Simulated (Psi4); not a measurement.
# H3PS (SMILES [PH3]=S) at CIS/def2-TZVP (save jk yes, sweep point 4)

We compute the excited states of H3PS. 

The results are computed with Psi4 1.11.

### Step 1. Starting point

H3PS: 5 atoms, total charge 0, spin state singlet. As SMILES, `[PH3]=S`. The shape comes from GFN2-xTB, which is rough for such elements, and wasn't checked as a minimum.

Bond lengths: P1–S2 1.914 Å, P1–H3 1.394 Å, P1–H4 1.394 Å, P1–H5 1.394 Å. Angles: S2–P1–H3 118.2°, S2–P1–H4 118.2°, S2–P1–H5 118.2°, H3–P1–H4 99.6°, H3–P1–H5 99.4°, H4–P1–H5 99.4°.

### Step 2. The vertical excitations at CIS/def2-TZVP (save jk yes, sweep point 4)

Contents of calc.inp:

```
memory 1600 mb

molecule geom {
  0 1
  P      0.007920    -0.006600     0.007660
  S      1.261690    -0.941140     1.111260
  H     -1.166840     0.461930     0.594540
  H     -0.532470    -0.676580    -1.089190
  H      0.429710     1.162380    -0.624270
  units angstrom
  symmetry c1
}

set basis def2-TZVP
set puream true
set scf_type pk
set save_jk true

from psi4.driver.procrouting.response.scf_response import tdscf_excitations
e, wfn = energy('scf', return_wfn=True)
states = tdscf_excitations(wfn, states=5, tda=True)
print_variables()
```

Command:

```
$ psi4 -i calc.inp -o calc.out -n 1
```

calc.out:

```text
Psi4 1.11 release

   => Loading Basis Set <=

    Name: DEF2-TZVP
    Role: ORBITAL
    Keyword: BASIS

         ---------------------------------------------------------
                                   SCF
                              RHF Reference
                        1 Threads,   1525 MiB Core
         ---------------------------------------------------------

  ==> Geometry <==

    Molecular point group: c1
    Full point group: C1

    Geometry (in Angstrom), charge = 0, multiplicity = 1:

       Center              X                  Y                   Z               Mass
    ------------   -----------------  -----------------  -----------------  -----------------
         P           -0.587881609039     0.438144331055    -0.517415495768    30.973761998420
         S            0.665888390961    -0.496395668945     0.586184504232    31.972071174400
         H           -1.762641609039     0.906674331055     0.069464504232     1.007825032230
         H           -1.128271609039    -0.231835668945    -1.614265495768     1.007825032230
         H           -0.166091609039     1.607124331055    -1.149345495768     1.007825032230

  Running in c1 symmetry.

  Rotational constants: A =      3.69450  B =      0.24941  C =      0.24939 [cm^-1]
  Rotational constants: A = 110758.43741  B =   7477.19208  C =   7476.50502 [MHz]
  Nuclear repulsion =   93.089271308523081

  Charge       = 0
  Multiplicity = 1
  Electrons    = 34
  Nalpha       = 17
  Nbeta        = 17

  ==> Algorithm <==

  SCF Algorithm Type is PK.
  DIIS enabled.
  MOM disabled.
  Fractional occupation disabled.
  Guess Type is SAD.
  Energy threshold   = 1.00e-06
  Density threshold  = 1.00e-06
  Integral threshold = 1.00e-12

  ==> Primary Basis <==

  Basis Set: DEF2-TZVP
    Blend: DEF2-TZVP
    Number of shells: 38
    Number of basis functions: 92
    Number of Cartesian functions: 102
    Spherical Harmonics?: true
    Max angular momentum: 3

  ==> Integral Setup <==

  Using in-core PK algorithm.
   Calculation information:
      Number of atoms:                   5
      Number of AO shells:              38
      Number of primitives:             72
      Number of atomic orbitals:       102
      Number of basis functions:        92

      Integral cutoff                 1.00e-12
      Number of threads:                 1

  Performing in-core PK
  Using 18305562 doubles for integral storage.
  We computed 258579 shell quartets total.
  Whereas there are 274911 unique shell quartets.

  ==> DiskJK: Disk-Based J/K Matrices <==

    J tasked:                  Yes
    K tasked:                  Yes
    wK tasked:                  No
    Memory [MiB]:             1144
    Schwarz Cutoff:          1E-12

  Minimum eigenvalue in the overlap matrix is 2.3288585999E-03.
  Reciprocal condition number of the overlap matrix is 4.5217067011E-04.
    Using symmetric orthogonalization.

  ==> Pre-Iterations <==

  SCF Guess: Superposition of Atomic Densities via on-the-fly atomic UHF (no occupation information).

   -------------------------
    Irrep   Nso     Nmo
   -------------------------
     A         92      92
   -------------------------
    Total      92      92
   -------------------------

  ==> Iterations <==

                        Total Energy        Delta E     RMS |[F,P]|

   @RHF iter SAD:  -739.90771246768793   -7.39908e+02   0.00000e+00
   @RHF iter   1:  -739.96360845922982   -5.58960e-02   3.88750e-03 ADIIS/DIIS
   @RHF iter   2:  -740.02548065678275   -6.18722e-02   1.76223e-03 ADIIS/DIIS
   @RHF iter   3:  -740.03920457262655   -1.37239e-02   3.87443e-04 ADIIS/DIIS
   @RHF iter   4:  -740.04037701240964   -1.17244e-03   1.11993e-04 ADIIS/DIIS
   @RHF iter   5:  -740.04050642268282   -1.29410e-04   2.28976e-05 DIIS
   @RHF iter   6:  -740.04051054713159   -4.12445e-06   4.90448e-06 DIIS
   @RHF iter   7:  -740.04051076103531   -2.13904e-07   1.04695e-06 DIIS
   @RHF iter   8:  -740.04051077498480   -1.39495e-08   2.14881e-07 DIIS
  Energy and wave function converged.

  ==> Post-Iterations <==

    Orbital Energies [Eh]
    ---------------------

    Doubly Occupied:

       1A    -91.904036     2A    -80.029409     3A     -8.911069
       4A     -7.568592     5A     -6.592677     6A     -6.590471
       7A     -6.590471     8A     -5.464581     9A     -5.464577
      10A     -5.463878    11A     -1.004412    12A     -0.822909
      13A     -0.596415    14A     -0.596116    15A     -0.500660
      16A     -0.352029    17A     -0.351999

    Virtual:

      18A      0.115973    19A      0.141671    20A      0.148953
      21A      0.149197    22A      0.271567    23A      0.271584
      24A      0.305110    25A      0.356658    26A      0.356691
      27A      0.372443    28A      0.436719    29A      0.436849
      30A      0.487519    31A      0.511336    32A      0.511551
      33A      0.568955    34A      0.569172    35A      0.610083
      36A      0.743496    37A      0.772349    38A      0.772542
      39A      0.854304    40A      0.854624    41A      0.881852
      42A      1.088650    43A      1.321661    44A      1.383005
      45A      1.383013    46A      1.406075    47A      1.406125
      48A      1.454258    49A      1.543454    50A      1.543789
      51A      1.604354    52A      1.643545    53A      1.735541
      54A      1.735642    55A      1.812910    56A      1.813060
      57A      1.839117    58A      1.839149    59A      1.888053
      60A      1.888118    61A      1.910094    62A      1.977527
      63A      1.995669    64A      2.054407    65A      2.055110
      66A      2.089113    67A      2.160829    68A      2.160895
      69A      2.191153    70A      2.191995    71A      2.224633
      72A      2.319024    73A      2.389651    74A      2.390479
      75A      2.512545    76A      2.697673    77A      2.731842
      78A      2.732398    79A      2.928375    80A      2.929859
      81A      2.960666    82A      3.072767    83A      3.073298
      84A      3.142391    85A      7.901220    86A      7.901508
      87A      8.103233    88A      9.609903    89A      9.609971
      90A      9.955268    91A     15.380548    92A     19.175884

    Final Occupation by Irrep:
              A
    DOCC [    17 ]
    NA   [    17 ]
    NB   [    17 ]

  @RHF Final Energy:  -740.04051077498480

   => Energetics <=

    Nuclear Repulsion Energy =             93.0892713085230810
    One-Electron Energy =               -1208.6509891841710669
    Two-Electron Energy =                 375.5212071006632186
    Total Energy =                       -740.0405107749846820

Computation Completed

Properties will be evaluated at   0.000000,   0.000000,   0.000000 [a0]

Properties computed using the SCF density matrix

 Multipole Moments:

 ------------------------------------------------------------------------------------
     Multipole            Electronic (a.u.)      Nuclear  (a.u.)        Total (a.u.)
 ------------------------------------------------------------------------------------

 L = 1.  Multiply by 2.5417464519 to convert [e a0] to [Debye]
 Dipole X            :          1.2701961           -2.3073834           -1.0371873
 Dipole Y            :         -0.9504883            1.7230471            0.7725588
 Dipole Z            :          1.1216676           -2.0341520           -0.9124843
 Magnitude           :                                                    1.5827925

 ------------------------------------------------------------------------------------

	total time  =          1 seconds =       0.02 minutes

******************************************************************************************
**********                               WARNING                                **********
**********       The names of excited state variables changed between 1.5       **********
**********     and 1.6. For a quick solution, remove the symmetry specifier     **********
**********   from the variable name. For full details, see 'Notes on Psivars'   **********
**********                        in the documentation.                         **********
******************************************************************************************

         ---------------------------------------------------------
                         TDSCF excitation energies
         ---------------------------------------------------------

  ==> Options <==

     Residual threshold  : 1.0000e-04
     Initial guess       : denominators
     Reference           : RHF
     Solver type         : TDA (Davidson)

  ==> Requested Excitations <==

      5 singlet states with A symmetry

  ==> Seeking the lowest 5 singlet states with A symmetry

                         Generalized Davidson Solver

  ==> Options <==

    Max number of iterations        = 60
    Eigenvector tolerance           = 1.0000e-04
    Max number of expansion vectors = 1000

  => Iterations <=
                           Max[D[value]]     Max[|R|]   # vectors
  DavidsonSolver iter   1:   2.78006e-01  8.80592e-02     20
  DavidsonSolver iter   2:   1.49411e-02  2.99019e-02     25
  DavidsonSolver iter   3:   7.12859e-04  8.42975e-03     30
  DavidsonSolver iter   4:   5.64985e-05  2.45040e-03     35
  DavidsonSolver iter   5:   3.34188e-06  6.81970e-04     40
  DavidsonSolver iter   6:   2.02959e-07  2.16595e-04     45
  DavidsonSolver iter   7:   1.27627e-08  6.20408e-05     47      Converged

******************************************************************************************
**********                               WARNING                                **********
**********  Length-gauge rotatory strengths are **NOT** gauge-origin invariant  **********
******************************************************************************************

                                    Excitation Energy         Total Energy        Oscillator Strength             Rotatory Strength
     #   Sym: GS->ES (Trans)        au              eV              au          au (length)    au (velocity)    au (length)    au (velocity)
    ---- -------------------- --------------- --------------- --------------- --------------- --------------- --------------- ---------------
     1        A->A (1 A)       0.23795         6.47488        -739.80256       0.0252          0.0483         -0.0000         -0.0000
     2        A->A (1 A)       0.23801         6.47649        -739.80250       0.0253          0.0485          0.0000          0.0000
     3        A->A (1 A)       0.25886         7.04395        -739.78165       0.0000          0.0000         -0.0000         -0.0000
     4        A->A (1 A)       0.26419         7.18904        -739.77632       0.0046          0.0115         -0.0001         -0.0001
     5        A->A (1 A)       0.26422         7.18973        -739.77629       0.0047          0.0117          0.0001          0.0001

Contributing excitations
Only contributions with abs(coeff) > 1.00e-01 will be printed:

Excited State    1 (1 A):   0.23795 au   191.49 nm f = 0.0252
  Sums of squares: Xssq =  1.000000e+00
     17a  ->  18a     0.672725 (45.256%)
     17a  ->  19a    -0.658002 (43.297%)
     17a  ->  24a     0.228087 ( 5.202%)
     17a  ->  27a     0.170849 ( 2.919%)

Excited State    2 (1 A):   0.23801 au   191.44 nm f = 0.0253
  Sums of squares: Xssq =  1.000000e+00
     16a  ->  18a     0.672611 (45.241%)
     16a  ->  19a    -0.658168 (43.318%)
     16a  ->  24a     0.228236 ( 5.209%)
     16a  ->  27a     0.170924 ( 2.921%)

Excited State    3 (1 A):   0.25886 au   176.02 nm f = 0.0000
  Sums of squares: Xssq =  1.000000e+00
     16a  ->  20a     0.693313 (48.068%)
     16a  ->  26a     0.138924 ( 1.930%)
     17a  ->  21a     0.667241 (44.521%)
     17a  ->  25a     0.133390 ( 1.779%)

Excited State    4 (1 A):   0.26419 au   172.46 nm f = 0.0046
  Sums of squares: Xssq =  1.000000e+00
     16a  ->  20a     0.570325 (32.527%)
     16a  ->  21a     0.345262 (11.921%)
     16a  ->  26a     0.124690 ( 1.555%)
     17a  ->  20a     0.345791 (11.957%)
     17a  ->  21a    -0.594080 (35.293%)
     17a  ->  25a    -0.129528 ( 1.678%)

Excited State    5 (1 A):   0.26422 au   172.45 nm f = 0.0047
  Sums of squares: Xssq =  1.000000e+00
     16a  ->  20a    -0.340269 (11.578%)
     16a  ->  21a     0.580169 (33.660%)
     16a  ->  25a     0.127120 ( 1.616%)
     17a  ->  20a     0.584314 (34.142%)
     17a  ->  21a     0.350921 (12.315%)
     17a  ->  26a     0.127302 ( 1.621%)

******************************************************************************************
**********                               WARNING                                **********
**********       The names of excited state variables changed between 1.5       **********
**********     and 1.6. For a quick solution, remove the symmetry specifier     **********
**********   from the variable name. For full details, see 'Notes on Psivars'   **********
**********                        in the documentation.                         **********
******************************************************************************************

  Variable Map:
  ----------------------------------------------------------------------------
  "CURRENT ENERGY"           =>    -740.040510774985
  "CURRENT REFERENCE ENERGY" =>    -740.040510774985
  "DD SOLVATION ENERGY"      =>       0.000000000000
  "HF KINETIC ENERGY"        =>     740.114136423939
  "HF POTENTIAL ENERGY"      =>   -1480.154647198924
  "HF TOTAL ENERGY"          =>    -740.040510774985
  "HF VIRIAL RATIO"          =>       1.999900521223
  "NUCLEAR REPULSION ENERGY" =>      93.089271308523
  "ONE-ELECTRON ENERGY"      =>   -1208.650989184171
  "PCM POLARIZATION ENERGY"  =>       0.000000000000
  "PE ENERGY"                =>       0.000000000000
  "SCF ITERATION ENERGY"     =>    -740.040510774985
  "SCF ITERATIONS"           =>       8.000000000000
  "SCF TOTAL ENERGY"         =>    -740.040510774985
  "TWO-ELECTRON ENERGY"      =>     375.521207100663

  Array Variable Map:
  ----------------------------------------------------------------------------
  "CURRENT DIPOLE"           =>      -1.037187296286 ... -0.912484331887 1 by 3
  "SCF DIPOLE"               =>      -1.037187296286 ... -0.912484331887 1 by 3
  "SCF TOTAL ENERGIES"       =>    -739.907712467688 ... -740.040510774985 1 by 9

    Psi4 run time: 0:00:03.95
```

Wall time 4.8 s (1 thread of AMD EPYC 9R45 (Zen 5), shared host); peak memory 0.35 GiB.

The roots found:

```tsv
excited state	energy (eV)	strength	label
1	6.475	0.0252	A 1
2	6.476	0.0253	A 1
3	7.044	0.0000	A 1
4	7.189	0.0046	A 1
5	7.190	0.0047	A 1
```

### Step 3. Outcome

At CIS/def2-TZVP (save jk yes, sweep point 4):

```
                             quantity          value
    ground-state or mean-field energy  -740.04051 Eh
 dipole moment (Hartree–Fock density)         4.02 D
  HOMO energy (Hartree–Fock orbitals)       -9.58 eV
  LUMO energy (Hartree–Fock orbitals)        3.16 eV
HOMO–LUMO gap (Hartree–Fock orbitals)       12.73 eV
             lowest excitation energy        6.47 eV
```

The brightest of the 5 transitions from the ground state lies at 6.47 eV (191 nm, f = 0.051, degenerate roots summed).
